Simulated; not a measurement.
Consider the substitution at a C–O bond: `C=C(F)OC` + H–F → `C=C(F)F` + CH₃OH.

Computed with an electronic-structure code on PBE0-D4/def2-TZVP structures; ΔE is electronic, products minus reactants. CCSD(T)/CBS is the MP2 limit (def2-TZVPP, def2-QZVPP) plus CCSD(T) − MP2 in def2-TZVPP, frozen cores. This one scheme is used for every species. Each species was taken in one conformer, which may not be the lowest.

```csv
species,CCSD(T)/CBS(def2) energy (Eh)
`C=C(F)OC`,-292.08549
H–F,-100.39570
`C=C(F)F`,-276.85281
CH₃OH,-115.61712
```

(1) Work out ΔE.

(2) What do rigid-rotor, harmonic-oscillator terms from PBE0-D4/def2-TZVP frequencies (298.15 K, 1 bar) make of the CCSD(T)/CBS value? (Best estimate.)

Largest T1 diagnostic among the species: 0.012.

Results:

(1) ΔE = (-276.85281) + (-115.61712) − (-292.08549) − (-100.39570) = 0.01126 Eh = +29.6 kJ/mol.

(2) The program gave: ΔZPE = +4.1 kJ/mol, ΔH = +31.2 kJ/mol, ΔS = 16 J/(mol·K), ΔG = +26.5 kJ/mol.

From BLYP to BHLYP (50 % exact exchange), in def2-TZVPP and without D4, ΔE moves by +4.6 kJ/mol. In def2-TZVPP, CCSD(T) changes the Hartree–Fock value by +12.6 kJ/mol (the triples alone add +2.3 kJ/mol) and MP2 changes it by +18.5 kJ/mol. Leaving LDA and LC-ωPBE aside and taking each functional with its dispersion term where it has one, the values, not all of them listed here, spread over 7.9 kJ/mol, from B97M-V to PBE-QIDH. LDA lies +8.0 kJ/mol from PBE without D4.

Wall-clock times of runs on species here (2 to 10 atoms): PBE0-D4/def2-TZVPP single point (4 runs), 0.15 to 2.7 s each; B97M-V/def2-TZVPP single point (4 runs), 0.45 to 5 s each; CCSD(T)/def2-TZVPP single point (4 runs), 0.25 to 61 s each; PBE0-D4/def2-TZVP vibrational analysis (4 runs), 1.2 to 99 s each. They ran on 2 to 4 threads of Intel Xeon Platinum 8259CL (where recorded). Some hosts were shared, and the program was a development build.
